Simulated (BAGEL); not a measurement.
# C3H4OS (SMILES C#CS(C)=O) at B3LYP/cc-pVDZ (density fitting with qzvpp-jkfit)

What is the energy change on altering one bond length of C3H4OS at B3LYP/cc-pVDZ (density fitting with qzvpp-jkfit)? 

The results are computed with BAGEL 1.2.2.

## Step 1: The molecule

C3H4OS has 9 atoms, charge 0, and is taken as a singlet. As SMILES, `C#CS(C)=O`. The shape is that of a PBE0-D4/def2-TZVP optimisation.

Bond lengths: C1–C2 1.203 Å, C2–S3 1.730 Å, S3–C4 1.802 Å, S3–O5 1.472 Å, C1–H6 1.066 Å, C4–H7 1.089 Å, C4–H8 1.090 Å, C4–H9 1.090 Å. Some angles: C1–C2–S3 172.9°, C2–S3–C4 95.1°, C2–S3–O5 109.5°, C4–S3–O5 107.3°, C2–C1–H6 179.1°, S3–C4–H7 108.9°, S3–C4–H8 109.3°, S3–C4–H9 106.0°, H7–C4–H8 111.4°, H7–C4–H9 110.6°.

## Step 2: The energy at B3LYP/cc-pVDZ (density fitting with qzvpp-jkfit)

Contents of job.json:

```json
{ "bagel" : [

{
  "title" : "molecule",
  "basis" : "cc-pvdz.json",
  "df_basis" : "qzvpp-jkfit",
  "angstrom" : true,
  "geometry" : [
    { "atom" : "C", "xyz" : [   -2.146900,    0.122800,    0.836600 ] },
    { "atom" : "C", "xyz" : [   -1.125200,    0.383300,    0.257500 ] },
    { "atom" : "S", "xyz" : [    0.233800,    0.915800,   -0.670800 ] },
    { "atom" : "C", "xyz" : [    1.163100,   -0.617600,   -0.488800 ] },
    { "atom" : "O", "xyz" : [    0.958000,    1.958500,    0.074000 ] },
    { "atom" : "H", "xyz" : [   -3.042600,   -0.113900,    1.363200 ] },
    { "atom" : "H", "xyz" : [    1.362100,   -0.785900,    0.568900 ] },
    { "atom" : "H", "xyz" : [    0.591500,   -1.438800,   -0.922200 ] },
    { "atom" : "H", "xyz" : [    2.095000,   -0.470300,   -1.035500 ] }
  ]
},
{
  "title" : "ks",
  "xc_func" : "b3lyp"
},
{
  "title" : "print",
  "file" : "orbitals.molden",
  "orbitals" : true
}

]}
```

The basis set cc-pVDZ is read from a file made from the Basis Set Exchange's data (not shown).

Run with:

```bash
$ BAGEL_NUM_THREADS=1 BAGEL job.json > job.out
```

The log of the run:

```text
* using 1 threads per process

  ===============================================================
  ===============================================================

  *** Geometry ***

  { "atom" : "C", "xyz" : [     -4.057053,      0.232058,      1.580945 ] },
  { "atom" : "C", "xyz" : [     -2.126320,      0.724332,      0.486604 ] },
  { "atom" : "S", "xyz" : [      0.441818,      1.730611,     -1.267628 ] },
  { "atom" : "C", "xyz" : [      2.197940,     -1.167095,     -0.923698 ] },
  { "atom" : "O", "xyz" : [      1.810358,      3.701029,      0.139840 ] },
  { "atom" : "H", "xyz" : [     -5.749681,     -0.215240,      2.576075 ] },
  { "atom" : "H", "xyz" : [      2.573996,     -1.485136,      1.075065 ] },
  { "atom" : "H", "xyz" : [      1.117773,     -2.718938,     -1.742705 ] },
  { "atom" : "H", "xyz" : [      3.958976,     -0.888738,     -1.956811 ] },

  Number of auxiliary basis functions:      502

  Since a DF basis is specified, we compute 2- and 3-index integrals:
    o Being stored without compression. Storage requirement is 0.035 GB

  Number of basis functions:       94
  Number of electrons      :       46

    * METHOD: MOLECULE                             0.26

  *** Kohn-Sham DFT ***

    * Removing 16845 points whose weight is below 1.00e-10
    * Grid points: 117309

  === Nuclear Repulsion ===
   213.9930747147

       - DIIS with orbital gradients will be used.

  === KS iteration (b3lyp / cc-pvdz.json) ===
      0       -527.38949892          0.12214643           0.47
      1       -398.00427601          0.19470936           0.46
      2       -470.95992222          0.12938123           0.46
      3       -550.43118274          0.11657694           0.46
      4       -579.76510329          0.11173076           0.46
      5       -575.21627221          0.10919418           0.46
      6       -579.36577963          0.09917001           0.46
      7       -580.43458805          0.09797242           0.46
      8       -546.07131008          0.15989576           0.46
      9       -588.94337533          0.03574415           0.46
     10       -585.22349570          0.06379765           0.46
     11       -589.97261467          0.00676893           0.46
     12       -589.97539741          0.00595217           0.46
     13       -590.00384973          0.00345329           0.46
     14       -590.01110428          0.00091628           0.46
     15       -590.01154626          0.00072775           0.46
     16       -590.01183927          0.00017463           0.45
     17       -590.01185617          0.00006093           0.46
     18       -590.01185826          0.00001703           0.45
     19       -590.01185847          0.00000186           0.46
     20       -590.01185847          0.00000246           0.46
     21       -590.01185847          0.00000067           0.46
     22       -590.01185847          0.00000018           0.45
     23       -590.01185847          0.00000013           0.45
     24       -590.01185847          0.00000003           0.45
     25       -590.01185847          0.00000001           0.46
     26       -590.01185847          0.00000001           0.45
    * SCF iteration converged.

    * Permanent dipole moment:
           (    0.486176,     1.270555,     0.261772) a.u.

    * METHOD: KS                                  13.01

    * METHOD: PRINT                                0.02

  ===============================================================
```

Wall time 14 s (1 thread of Arm Neoverse V2, shared host); peak memory 0.51 GiB.

## Step 3: The distorted shape, same level

Contents of job.json:

```json
{ "bagel": [

{
  "title": "molecule",
  "basis": "cc-pvdz.json",
  "df_basis": "qzvpp-jkfit",
  "angstrom": "true",
  "geometry": [
    { "atom": "C", "xyz": [      -2.246399,       0.206949,       0.307755 ] },
    { "atom": "C", "xyz": [      -1.224699,       0.467449,      -0.271345 ] },
    { "atom": "S", "xyz": [       0.134301,       0.999949,      -1.199645 ] },
    { "atom": "C", "xyz": [       1.063601,      -0.533451,      -1.017645 ] },
    { "atom": "O", "xyz": [       0.858501,       2.042649,      -0.454845 ] },
    { "atom": "H", "xyz": [      -3.142099,      -0.029751,       0.834355 ] },
    { "atom": "H", "xyz": [       1.362100,      -0.785900,       0.568900 ] },
    { "atom": "H", "xyz": [       0.492001,      -1.354651,      -1.451045 ] },
    { "atom": "H", "xyz": [       1.995501,      -0.386151,      -1.564345 ] }
  ]
},

{ "title": "ks", "xc_func": "b3lyp" },

{ "title": "print", "file": "orbitals.molden", "orbitals": "true" }

]}
```

The basis set cc-pVDZ is read from a file made from the Basis Set Exchange's data (not shown).

Run with:

```bash
$ BAGEL_NUM_THREADS=1 BAGEL job.json > job.out
```

The log of the run:

```text
* using 1 threads per process

  ===============================================================
  ===============================================================

  *** Geometry ***

  { "atom" : "C", "xyz" : [     -4.245079,      0.391077,      0.581573 ] },
  { "atom" : "C", "xyz" : [     -2.314346,      0.883351,     -0.512768 ] },
  { "atom" : "S", "xyz" : [      0.253792,      1.889630,     -2.267000 ] },
  { "atom" : "C", "xyz" : [      2.009915,     -1.008076,     -1.923070 ] },
  { "atom" : "O", "xyz" : [      1.622332,      3.860047,     -0.859532 ] },
  { "atom" : "H", "xyz" : [     -5.937707,     -0.056221,      1.576702 ] },
  { "atom" : "H", "xyz" : [      2.573996,     -1.485136,      1.075065 ] },
  { "atom" : "H", "xyz" : [      0.929747,     -2.559919,     -2.742078 ] },
  { "atom" : "H", "xyz" : [      3.770950,     -0.729720,     -2.956184 ] },

  Number of auxiliary basis functions:      502

  Since a DF basis is specified, we compute 2- and 3-index integrals:
    o Being stored without compression. Storage requirement is 0.035 GB

  Number of basis functions:       94
  Number of electrons      :       46

    * METHOD: MOLECULE                             0.26

  *** Kohn-Sham DFT ***

    * Removing 16302 points whose weight is below 1.00e-10
    * Grid points: 117852

  === Nuclear Repulsion ===
   212.1510728510

       - DIIS with orbital gradients will be used.

  === KS iteration (b3lyp / cc-pvdz.json) ===
      0       -527.27518276          0.11619299           0.48
      1       -398.23205498          0.18679725           0.46
      2       -471.85677192          0.13767899           0.46
      3       -554.08867926          0.11017276           0.46
      4       -580.64400048          0.09325697           0.48
      5       -587.58239768          0.04609151           0.46
      6       -587.14552825          0.04868184           0.46
      7       -589.73902001          0.01790434           0.46
      8       -589.73204625          0.01870406           0.46
      9       -589.93422891          0.00232762           0.46
     10       -589.93844796          0.00101746           0.46
     11       -589.93907788          0.00044060           0.46
     12       -589.93912029          0.00035921           0.46
     13       -589.93923432          0.00003884           0.46
     14       -589.93923436          0.00004297           0.46
     15       -589.93923588          0.00001170           0.46
     16       -589.93923599          0.00000097           0.46
     17       -589.93923599          0.00000053           0.46
     18       -589.93923599          0.00000030           0.46
     19       -589.93923599          0.00000013           0.46
     20       -589.93923599          0.00000007           0.46
     21       -589.93923599          0.00000002           0.46
     22       -589.93923599          0.00000001           0.46
    * SCF iteration converged.

    * Permanent dipole moment:
           (    0.578664,     1.172962,     0.353657) a.u.

    * METHOD: KS                                  11.29

    * METHOD: PRINT                                0.02

  ===============================================================
```

Run time: 12 s. Hardware: 1 thread of Arm Neoverse V2, shared host; peak memory 0.51 GiB.

## Step 4: Results

Level: B3LYP/cc-pVDZ (density fitting with qzvpp-jkfit).

| quantity | value |
| --- | --- |
| first shape: total energy | -590.01186 Eh |
| first shape: dipole moment | 3.52 D |
| first shape: HOMO energy | -6.42 eV |
| first shape: LUMO energy | -0.45 eV |
| first shape: HOMO–LUMO gap | 5.97 eV |
| distorted shape: total energy | -589.93924 Eh |
| distorted shape: dipole moment | 3.44 D |
| distorted shape: HOMO energy | -6.54 eV |
| distorted shape: LUMO energy | -1.20 eV |
| distorted shape: HOMO–LUMO gap | 5.34 eV |
| energy change with the C4–H7 bond stretched from 1.089 to 1.634 Å | 1.976 eV |

What this shows: One bond (distorted shape) is far stretched, which a spin-restricted single reference describes badly; a broken-symmetry solution may lie lower. With the C4–H7 bond stretched from 1.089 to 1.634 Å the energy rises by 1.98 eV (191 kJ/mol). The first shape isn't relaxed at this level, so the change isn't measured from a minimum. A restricted reference can't describe the breaking bond well at this length.
